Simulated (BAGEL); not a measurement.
# CASPT2(10,8)/6-31G(d) (density fitting with qzvpp-jkfit, spherical functions) run of N2 (SMILES N#N)

What is the energy change on altering one bond length of N2 at CASPT2(10,8)/6-31G* (density fitting with qzvpp-jkfit, spherical functions)? 

The results are computed with BAGEL 1.2.2.

### 1 The molecule

N2: 2 atoms, total charge 0, spin state singlet. SMILES: `N#N`. The shape is that of a PBE0-D4/def2-TZVP optimisation.

Bond lengths: N1–N2 1.090 Å.

### 2 The energy at CASPT2(10,8)/6-31G(d) (density fitting with qzvpp-jkfit, spherical functions)

caspt2.json

```json
{ "bagel" : [

{
  "title" : "molecule",
  "basis" : "6-31gs.json",
  "df_basis" : "qzvpp-jkfit",
  "angstrom" : true,
  "geometry" : [
    { "atom" : "N", "xyz" : [       0.465500,      -0.150300,       0.239800 ] },
    { "atom" : "N", "xyz" : [      -0.465500,       0.150300,      -0.239800 ] }
  ]
},

{
  "title" : "hf"
},

{
  "title" : "casscf",
  "nstate" : 1,
  "nact" : 8,
  "nclosed" : 2,
  "maxiter" : 200,
  "natocc" : true
},

{
  "title" : "print",
  "file" : "orbitals.molden",
  "orbitals" : true
},

{
  "title" : "smith",
  "method" : "caspt2",
  "ms" : true,
  "xms" : true,
  "sssr" : true,
  "shift" : 0.0,
  "ncore" : 2
}

]}
```

The basis set 6-31G* is read from a file made from the Basis Set Exchange's data (not shown).

Started as:

```console
$ BAGEL_NUM_THREADS=1 BAGEL caspt2.json > caspt2.out
```

What it wrote:

```text
* using 1 threads per process

  ===============================================================
  ===============================================================

  *** Geometry ***

  { "atom" : "N", "xyz" : [      0.879668,     -0.284026,      0.453156 ] },
  { "atom" : "N", "xyz" : [     -0.879668,      0.284026,     -0.453156 ] },

  Number of auxiliary basis functions:      154

  Since a DF basis is specified, we compute 2- and 3-index integrals:
    o Being stored without compression. Storage requirement is 0.001 GB

  Number of basis functions:       28
  Number of electrons      :       14

    * METHOD: MOLECULE                             0.01

  *** RHF ***

  === Nuclear Repulsion ===
    23.7983417694

      * DIIS with orbital gradients will be used.

  === RHF iteration (6-31gs.json) ===
      0       -108.92111890          0.01362850           0.00
      1       -108.94138981          0.00430423           0.00
      2       -108.94255811          0.00092689           0.00
      3       -108.94264341          0.00006056           0.00
      4       -108.94264372          0.00000696           0.00
      5       -108.94264373          0.00000050           0.00
      6       -108.94264373          0.00000011           0.00
      7       -108.94264373          0.00000001           0.00
      8       -108.94264373          0.00000000           0.00
    * SCF iteration converged.

    * Permanent dipole moment:
           (    0.000000,    -0.000000,     0.000000) a.u.

    * METHOD: HF                                   0.01

  ---------------------------
      CASSCF calculation
  ---------------------------

    * nstate   :      1
    * nclosed  :      2
    * nact     :      8
    * nvirt    :     18
  === CASSCF iteration (6-31gs.json) ===

    * Using the second-order algorithm

      0  0      -109.02003122     1.07e-02      0.01

      1  0      -109.06614518     3.76e-03      0.01

      2  0      -109.08746662     1.79e-03      0.01

      3  0      -109.08912096     3.28e-04      0.01

      4  0      -109.08915670     5.67e-05      0.01

      5  0      -109.08915750     1.02e-05      0.01

      6  0      -109.08915752     1.87e-06      0.01

      7  0      -109.08915752     3.51e-07      0.01

      8  0      -109.08915752     6.60e-08      0.01

      9  0      -109.08915752     1.25e-08      0.01

     10  0      -109.08915752     2.36e-09      0.01

    * Second-order optimization converged. *

     guess   0:   closed 11111...             open ........

  === FCI iteration ===

      0  0      -108.94015424     1.08e-02      0.00
      1  0      -109.07288732     3.96e-03      0.00
      2  0      -109.08815607     9.60e-04      0.00
      3  0      -109.08911517     2.08e-04      0.00
      4  0      -109.08915415     5.96e-05      0.00
      5  0      -109.08915728     1.43e-05      0.00
      6  0      -109.08915750     4.02e-06      0.00
      7  0      -109.08915752     1.66e-06      0.00
      8  0      -109.08915752     5.54e-07      0.00
      9  0      -109.08915752     1.40e-07      0.00
     10  0      -109.08915752     3.37e-08      0.00
     11  0      -109.08915752     7.58e-09      0.00
     12  0      -109.08915752     1.69e-09      0.00
     13  0      -109.08915752     3.33e-10      0.00
     14  0 *    -109.08915752     9.36e-11      0.00

     * ci vector, state   0, <S^2> = 0.0000
       22222...     0.9642735979
       2222.2..    -0.1180030464
       222.2.2.    -0.1180030464
       222baba.    -0.0777426363
       222abab.    -0.0777426363

    * METHOD: CASSCF                               0.16

    * METHOD: PRINT                                0.00

  === SMITH program ===

    * freezing 2 orbitals

    * Approximate memory requirement for SMITH calulation per MPI process:
      o Storage requirement for T-amplitude, lambda, and residual is 0.00 GB
      o Storage requirement for MO integrals is 0.00 GB
    * Calculating and saving rdm4f

    * Zeroth order energy : state  0       -7.9379776199

    * CASPT2 iteration is performed using redundant basis

      ---- iteration ----

        0    -0.15360037     0.01078495      0.06
        1    -0.15436490     0.00080790      0.06
        2    -0.15437146     0.00006865      0.06
        3    -0.15437151     0.00000755      0.06
        4    -0.15437151     0.00000069      0.06

      -------------------

    * CASPT2 energy : state  0     -109.2435290259
        reference weight              0.9605239843

    * METHOD: SMITH                                0.85

  ===============================================================
```

Wall time 1.2 s (1 thread of AMD EPYC 9R45 (Zen 5), shared host); peak memory 0.2 GiB.

### 3 The distorted shape, same level

caspt2.json

```json
{ "bagel": [

{
  "title": "molecule",
  "basis": "6-31gs.json",
  "df_basis": "qzvpp-jkfit",
  "angstrom": true,
  "geometry": [
    { "atom": "N", "xyz": [       1.210296,      -0.390779,       0.623478 ] },
    { "atom": "N", "xyz": [      -0.465500,       0.150300,      -0.239800 ] }
  ]
},

{
  "title": "hf"
},

{
  "title": "casscf",
  "nstate": 1,
  "nact": 8,
  "nclosed": 2,
  "nspin": 0,
  "maxiter": 200,
  "natocc": true
},

{
  "title": "print",
  "file": "orbitals.molden",
  "orbitals": true
},

{
  "title": "smith",
  "method": "caspt2",
  "ms": true,
  "xms": true,
  "sssr": true,
  "shift": 0.0,
  "ncore": 2
}

]}
```

The basis set 6-31G* is read from a file made from the Basis Set Exchange's data (not shown).

Started as:

```console
$ BAGEL_NUM_THREADS=1 BAGEL caspt2.json > caspt2.out
```

What it wrote:

```text
* using 1 threads per process

  ===============================================================
  ===============================================================

  *** Geometry ***

  { "atom" : "N", "xyz" : [      2.287128,     -0.738465,      1.178203 ] },
  { "atom" : "N", "xyz" : [     -0.879668,      0.284026,     -0.453156 ] },

  Number of auxiliary basis functions:      154

  Since a DF basis is specified, we compute 2- and 3-index integrals:
    o Being stored without compression. Storage requirement is 0.001 GB

  Number of basis functions:       28
  Number of electrons      :       14

    * METHOD: MOLECULE                             0.01

  *** RHF ***

  === Nuclear Repulsion ===
    13.2213318193

      * DIIS with orbital gradients will be used.

  === RHF iteration (6-31gs.json) ===
      0       -108.33137172          0.00776172           0.00
      1       -108.33887468          0.00240141           0.00
      2       -108.33966211          0.00081447           0.00
      3       -108.33975928          0.00006027           0.00
      4       -108.33975968          0.00000870           0.00
      5       -108.33975969          0.00000085           0.00
      6       -108.33975969          0.00000013           0.00
      7       -108.33975969          0.00000002           0.00
      8       -108.33975969          0.00000007           0.00
      9       -108.33975969          0.00000000           0.00
    * SCF iteration converged.

    * Permanent dipole moment:
           (    0.000000,    -0.000000,     0.000000) a.u.

    * METHOD: HF                                   0.01

  ---------------------------
      CASSCF calculation
  ---------------------------

    * nstate   :      1
    * nclosed  :      2
    * nact     :      8
    * nvirt    :     18
  === CASSCF iteration (6-31gs.json) ===

    * Using the second-order algorithm

      0  0      -108.74691286     2.83e-02      0.15

      1  0      -108.78502698     1.61e-03      0.03

      2  0      -108.78512146     2.05e-04      0.03

      3  0      -108.78512235     3.66e-05      0.03

      4  0      -108.78512238     6.47e-06      0.03

      5  0      -108.78512238     1.14e-06      0.03

      6  0      -108.78512238     2.02e-07      0.03

      7  0      -108.78512238     3.57e-08      0.02

      8  0      -108.78512238     6.29e-09      0.02

    * Second-order optimization converged. *

     guess   0:   closed 111.11..             open ........

  === FCI iteration ===

      0  0      -108.42452521     5.66e-03      0.00
      1  0      -108.52899208     3.11e-03      0.00
      2  0      -108.54146518     2.58e-03      0.00
      3  0      -108.55633164     1.65e-03      0.00
      4  0      -108.57228902     2.54e-03      0.00
      5  0      -108.63841765     4.70e-03      0.00
      6  0      -108.70245572     3.02e-03      0.00
      7  0      -108.74076101     2.70e-03      0.00
      8  0      -108.77225281     2.03e-03      0.00
      9  0      -108.78250594     9.61e-04      0.00
     10  0      -108.78413385     5.25e-04      0.00
     11  0      -108.78472635     3.92e-04      0.00
     12  0      -108.78499376     2.25e-04      0.00
     13  0      -108.78510381     8.36e-05      0.00
     14  0      -108.78511941     3.46e-05      0.00
     15  0      -108.78512139     2.09e-05      0.00
     16  0      -108.78512203     1.31e-05      0.00
     17  0      -108.78512224     7.74e-06      0.00
     18  0      -108.78512235     3.45e-06      0.00
     19  0      -108.78512238     1.32e-06      0.00
    ** throwing out 1 trial vectors **
     20  0      -108.78512238     6.61e-07      0.00
    ** throwing out 1 trial vectors **
     21  0      -108.78512238     2.96e-07      0.00
    ** throwing out 1 trial vectors **
     22  0      -108.78512238     1.42e-07      0.00
    ** throwing out 1 trial vectors **
     23  0      -108.78512238     8.41e-08      0.00
    ** throwing out 1 trial vectors **
     24  0      -108.78512238     3.49e-08      0.00
    ** throwing out 1 trial vectors **
     25  0      -108.78512238     1.03e-08      0.00
    ** throwing out 1 trial vectors **
     26  0      -108.78512238     4.69e-09      0.00
    ** throwing out 1 trial vectors **
     27  0      -108.78512238     2.81e-09      0.00
    ** throwing out 1 trial vectors **
     28  0      -108.78512238     1.68e-09      0.00
    ** throwing out 1 trial vectors **
     29  0      -108.78512238     1.10e-09      0.00
    ** throwing out 1 trial vectors **
     30  0      -108.78512238     4.34e-10      0.00
    ** throwing out 1 trial vectors **
     31  0      -108.78512238     2.02e-10      0.00
    ** throwing out 1 trial vectors **
     32  0      -108.78512238     1.16e-10      0.00
    ** throwing out 1 trial vectors **
     33  0 *    -108.78512238     4.23e-11      0.00

     * ci vector, state   0, <S^2> = -0.0000
       22222...     0.6094101128
       2222.2..    -0.3407761012
       222.2.2.    -0.3407761011
       222..22.     0.2239532897
       222baab.     0.2059872677
       222abba.     0.2059872677
       22.22..2    -0.1663131932
       22.2.2.2     0.1278701861
       22..2.22     0.1278701860
       222abab.     0.1266069829
       222baba.     0.1266069829
       22...222    -0.1189846260
       22ab2.ba    -0.1086411367
       22ba2.ab    -0.1086411367
       22a2bb.a     0.1086411367
       22b2aa.b     0.1086411367
       22ba2.ba    -0.0872005431
       22ab2.ab    -0.0872005431
       22b2ab.a     0.0872005426
       22a2ba.b     0.0872005426
       222aabb.    -0.0793802848
       222bbaa.    -0.0793802848
       22.baab2    -0.0766688349
       22.abba2    -0.0766688349
       22ab.2ba     0.0760652047
       22ba.2ab     0.0760652047
       22b.aa2b    -0.0760652047
       22a.bb2a    -0.0760652047
       22ba.2ba     0.0631554652
       22ab.2ab     0.0631554652
       22b.ab2a    -0.0631554649
       22a.ba2b    -0.0631554649

    * METHOD: CASSCF                               0.37

    * METHOD: PRINT                                0.00

  === SMITH program ===

    * freezing 2 orbitals

    * Approximate memory requirement for SMITH calulation per MPI process:
      o Storage requirement for T-amplitude, lambda, and residual is 0.00 GB
      o Storage requirement for MO integrals is 0.00 GB
    * Calculating and saving rdm4f

    * Zeroth order energy : state  0       -5.4163963800

    * CASPT2 iteration is performed using redundant basis

      ---- iteration ----

        0    -0.17503087     0.00876671      0.06
        1    -0.17558114     0.00060755      0.06
        2    -0.17558799     0.00009323      0.06
        3    -0.17558806     0.00000576      0.06
        4    -0.17558807     0.00000053      0.06

      -------------------

    * CASPT2 energy : state  0     -108.9607104449
        reference weight              0.9424073539

    * METHOD: SMITH                                0.86

  ===============================================================
```

It took 1.4 s on 1 thread of AMD EPYC 9R45 (Zen 5), shared host; peak memory 0.2 GiB.

### 4 Summary of results

Level: CASPT2(10,8)/6-31G* (density fitting with qzvpp-jkfit, spherical functions), 2 core orbitals frozen.

```
                                                         quantity          value
                                        first shape: total energy  -109.24353 Eh
                                    distorted shape: total energy  -108.96071 Eh
energy change with the N1–N2 bond stretched from 1.090 to 1.961 Å       7.696 eV
```

With the N1–N2 bond stretched from 1.090 to 1.961 Å the energy rises by 7.70 eV (177 kcal/mol). The first shape isn't relaxed at this level, so the change isn't measured from a minimum. 
